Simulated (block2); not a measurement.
# HO2 (hydroperoxy) at DMRG/STO-3G, part 2 of 2

block2 0.5.4. Earlier steps stand in the parts before.

## (3) The singlet anion: a single-point energy at DMRG/STO-3G

Contents of prepare.py:

```python
from pyscf import ao2mo, cc, dft, gto, mcscf, mp, scf
from pyscf.tools import fcidump

geom = "mol.xyz"
mol = gto.M(
    atom=geom,
    basis="sto-3g",
    charge=-1,
    spin=0,
    verbose=3,
    max_memory=2000,
)
print("nao                      = %d" % (mol.nao))
mf = scf.RHF(mol)
mf.conv_tol = 1e-10
mf.max_cycle = 200
mf.kernel()
if not mf.converged:
    mf = mf.newton().run(mf.mo_coeff, mf.mo_occ)
print("SCF energy               = %.10f" % (mf.e_tot))
# MP2, CCSD and CCSD(T) with the same frozen core
ref = mf
pt = mp.MP2(ref, frozen=2).run()
mycc = cc.CCSD(ref, frozen=2)
mycc.max_cycle = 150
mycc.kernel()
print("E(MP2)                   = %.10f" % (pt.e_tot))
if mycc.converged:
    print(f"E(CCSD)                  = {mycc.e_tot:.10f}")
    print("E(CCSD(T))               = %.10f" % (mycc.e_tot + mycc.ccsd_t()))
    print("T1 diagnostic            = %.4f" % (mycc.get_t1_diagnostic()))
# a few density functionals on the same geometry and basis
ks = dft.RKS(mol, xc="camb3lyp").set(conv_tol=1e-9, verbose=3).run()
if ks.converged:
    print(f"E(CAM-B3LYP)             = {ks.e_tot:.8f}")
ks = dft.RKS(mol, xc="r2scan").set(conv_tol=1e-9, verbose=3).run()
if ks.converged:
    print(f"E(r2SCAN)                = {ks.e_tot:.8f}")
ks = dft.RKS(mol, xc="blyp").set(conv_tol=1e-9, verbose=3).run()
if ks.converged:
    print(f"E(BLYP)                  = {ks.e_tot:.8f}")
ks = dft.RKS(mol, xc="b3lyp").set(conv_tol=1e-9, verbose=3).run()
if ks.converged:
    print("E(B3LYP)                 = %.8f" % (ks.e_tot))
# natural orbitals of MP2 give a compact matrix product state
occ_no, mo = mcscf.addons.make_natural_orbitals(mp.MP2(mf, frozen=2).run())
mf.mo_coeff = mo
# write the integrals of the correlated orbitals
cas = mcscf.CASCI(mf, 9, 14)
h1, ecore = cas.get_h1eff()
fcidump.from_integrals("FCIDUMP", h1, cas.get_h2eff(), 9, 14, nuc=ecore, ms=0)
# FCI check
ci = mcscf.CASCI(mf, 9, (7, 7))
ci.fix_spin_(ss=0)
ci.fcisolver.conv_tol = 1e-10
ci.fcisolver.max_cycle = 200
ci.kernel()
print("exact diagonalisation    = %.10f" % (ci.e_tot))
```

Contents of dmrg.conf:

```
sym c1
orbitals FCIDUMP
nelec 14
spin 0
irrep 1
occ 2 2 2 2 2 2 2 0 0
cbias 0.2
schedule
0 25 1E-08 1E-04
4 50 1E-08 1E-04
7 100 1E-08 1E-05
10 100 1E-09 0.0
end
maxiter 16
sweep_tol 1E-06
fiedler
mem 2g
num_thrds 1
prefix ./tmp
outputlevel 1
onepdm
```

Command:

```sh
$ python prepare.py && block2main dmrg.conf
```

Output:

```text
$ python prepare.py
nao                      = 11
converged SCF energy = -147.911530379739
SCF energy               = -147.9115303797
E(RMP2) = -147.956911593784  E_corr = -0.0453812140448755
E(SCS-RMP2) = -147.963102315725  E_corr = -0.0515719359864024
E(CCSD) = -147.9744882816889  E_corr = -0.06295790194985099
E(MP2)                   = -147.9569115938
E(CCSD)                  = -147.9744882817
CCSD(T) correction = -0.000438257593032433
E(CCSD(T))               = -147.9749265393
T1 diagnostic            = 0.0097
converged SCF energy = -148.511201248287
E(CAM-B3LYP)             = -148.51120125
converged SCF energy = -148.524403441925
E(r2SCAN)                = -148.52440344
converged SCF energy = -148.511105078132
E(BLYP)                  = -148.51110508
converged SCF energy = -148.567931389593
E(B3LYP)                 = -148.56793139
E(RMP2) = -147.956911593784  E_corr = -0.0453812140448755
E(SCS-RMP2) = -147.963102315725  E_corr = -0.0515719359864024
CASCI E = -147.975148578580  E(CI) = -50.6356520253212  S^2 = 0.0000000
exact diagonalisation    = -147.9751485786

$ block2main dmrg.conf

********************************** INPUT START **********************************
sym                                                             c1
orbitals                                                   FCIDUMP
nelec                                                           14
spin                                                             0
irrep                                                            1
occ                                              2 2 2 2 2 2 2 0 0
cbias                                                          0.2
maxiter                                                         16
sweep_tol                                                    1E-06
fiedler
mem                                                             2g
num_thrds                                                        1
prefix                                                       ./tmp
outputlevel                                                      1
onepdm
schedule                  Sweep   0-   3 : Mmps =    25 Noise =    0.0001 DavTol =     1e-08
                          Sweep   4-   6 : Mmps =    50 Noise =    0.0001 DavTol =     1e-08
                          Sweep   7-   9 : Mmps =   100 Noise =     1e-05 DavTol =     1e-08
                          Sweep  10-  15 : Mmps =   100 Noise =         0 DavTol =     1e-09
********************************** INPUT END   **********************************

SPIN ADAPTED - REAL DOMAIN - DOUBLE PREC
qc mpo type =  QCTypes.Conventional
 UseMainStack = 0 MinDiskUsage = 1 MinMemUsage = 0 IBuf = 0 OBuf = 0
 FPCompression: prec = 1.00e-16 chunk = 1024
 IMain = 0 B / 134 MB DMain = 0 B / 687 MB ISeco = 0 B / 57.2 MB DSeco = 0 B / 1.01 GB
 OpenMP = 1 TBB = 0 BLIS = 0 MKL = NONE  SeqType = Tasked AlignType = None MKLIntLen = 4
 THREADING = 2 layers : Global | Operator BatchedGEMM
 NUMBER : Global = 1 Operator = 1 Quanta = 0 MKL = 1
 COMPLEX = 1 SINGLE-PREC = 1 KSYMM = 0
using fiedler reorder =  [8 5 6 7 1 4 3 2 0]
read integral finished 0.00457563903182745
integral sym error =            0
MinMPOMemUsage =  False
MPS =  CCRRRRRRR 0 2 < N=14 S=0 PG=0 >
GS INIT MPS BOND DIMS =       1     3    10    20    27    27    20    10     3     1
pre-mpo memory usage =  154 MB
build mpo start ...
build mpo finished ... Tread = 0.000 Twrite = 0.000 T = 0.004
simpl mpo start ...
simpl mpo finished ... Tread = 0.000 Twrite = 0.000 T = 0.011
GS MPO BOND DIMS =      14    21    32    47    47    32    21    14     1
build 1pdm mpo 0.04460632102563977
build identity mpo 0.04561541089788079
memory usage =  160 MB
para mpo finished 0.0463580540381372
env init finished 0.06269555096514523

Sweep =    0 | Direction =  forward | Bond dimension =   25 | Noise =  1.00e-04 | Dav threshold =  1.00e-08
Time elapsed =      0.060 | E =    -147.9751403747 | DW = 2.23778e-06

Sweep =    1 | Direction = backward | Bond dimension =   25 | Noise =  1.00e-04 | Dav threshold =  1.00e-08
Time elapsed =      0.111 | E =    -147.9751476995 | DE = -7.32e-06 | DW = 8.69620e-08

Sweep =    2 | Direction =  forward | Bond dimension =   25 | Noise =  1.00e-04 | Dav threshold =  1.00e-08
Time elapsed =      0.161 | E =    -147.9751477199 | DE = -2.04e-08 | DW = 2.59597e-06

Sweep =    3 | Direction = backward | Bond dimension =   25 | Noise =  1.00e-04 | Dav threshold =  1.00e-08
Time elapsed =      0.213 | E =    -147.9751485685 | DE = -8.49e-07 | DW = 8.67746e-08

Sweep =    4 | Direction =  forward | Bond dimension =   50 | Noise =  1.00e-04 | Dav threshold =  1.00e-08
Time elapsed =      0.272 | E =    -147.9751485776 | DE = -9.12e-09 | DW = 5.50812e-10

Sweep =    5 | Direction = backward | Bond dimension =   50 | Noise =  1.00e-04 | Dav threshold =  1.00e-08
Time elapsed =      0.332 | E =    -147.9751485776 | DE = -3.57e-12 | DW = 4.18195e-10

Sweep =    6 | Direction =  forward | Bond dimension =   50 | Noise =  1.00e-04 | Dav threshold =  1.00e-08
Time elapsed =      0.391 | E =    -147.9751485776 | DE = 2.12e-12 | DW = 5.20696e-10

Sweep =    7 | Direction = backward | Bond dimension =  100 | Noise =  1.00e-05 | Dav threshold =  1.00e-08
Time elapsed =      0.454 | E =    -147.9751485776 | DE = 2.05e-11 | DW = 1.54938e-14

Sweep =    8 | Direction =  forward | Bond dimension =  100 | Noise =  1.00e-05 | Dav threshold =  1.00e-08
Time elapsed =      0.517 | E =    -147.9751485776 | DE = -6.39e-14 | DW = 2.60883e-14

Sweep =    9 | Direction = backward | Bond dimension =  100 | Noise =  1.00e-05 | Dav threshold =  1.00e-08
Time elapsed =      0.581 | E =    -147.9751485776 | DE = 2.13e-14 | DW = 1.54937e-14

Sweep =   10 | Direction =  forward | Bond dimension =  100 | Noise =  0.00e+00 | Dav threshold =  1.00e-09
Time elapsed =      0.632 | E =    -147.9751485781 | DE = -5.22e-10 | DW = 3.08965e-16

Final canonical form =  LLLLLLLLC 7
DMRG Energy = -147.975148578095713
npdm string = ['(C+D)0']

Build NPDM MPO | Nsites =     9 | Nmaxops =  2 | SymbolFree = T | Cutoff = 0.00e+00
 Site =     0 /     9 .. L =        4 R =        1 M =            0 Tmid = 0.000 T = 0.000
 Site =     1 /     9 .. L =        4 R =       17 M =           17 Tmid = 0.000 T = 0.000
 Site =     2 /     9 .. L =        4 R =       15 M =           15 Tmid = 0.000 T = 0.000
 Site =     3 /     9 .. L =        4 R =       13 M =           13 Tmid = 0.000 T = 0.000
 Site =     4 /     9 .. L =        4 R =       11 M =           11 Tmid = 0.000 T = 0.000
 Site =     5 /     9 .. L =        4 R =        9 M =            9 Tmid = 0.000 T = 0.000
 Site =     6 /     9 .. L =        4 R =        7 M =            7 Tmid = 0.000 T = 0.000
 Site =     7 /     9 .. L =        4 R =        5 M =            5 Tmid = 0.000 T = 0.000
 Site =     8 /     9 .. L =        1 R =        4 M =            4 Tmid = 0.000 T = 0.000
Ttotal =      0.000

Expectation | Direction = backward | BRA bond dimension =   69 | KET bond dimension =   69
Time elapsed =      0.021
NPDM Sorting | Nsites =     9 | Nmaxops =  2 | DotSite = 2 | SymbolFree = T | Compressed = T | LowMem = F | Mem = 648 B
Ttotal =      0.000

DMRG OCC =   1.999 1.998 1.997 1.997 1.991 1.972 1.969 0.037 0.039
```

Wall time 4.2 s (1 thread of Arm Neoverse V1, shared host); peak memory 0.17 GiB.

## (4) What came out

What follows sums up all 2 parts.

Level: DMRG/STO-3G, 2 core orbitals frozen.

| quantity | value |
| --- | --- |
| run 1, DMRG/STO-3G: total energy | -148.27583 Eh |
| singlet anion: total energy | -147.97515 Eh |
| singlet anion: T1 diagnostic of the CCSD step | 0.010 |
| vertical electron affinity (to the singlet anion) | -8.182 eV |

The anion lies 8.18 eV (789 kJ/mol) above the neutral: the electron isn't bound at this level, and such a value depends on the basis. Without diffuse functions anions come out too high. In a minimal basis such a difference can be off by several eV, whatever the method.
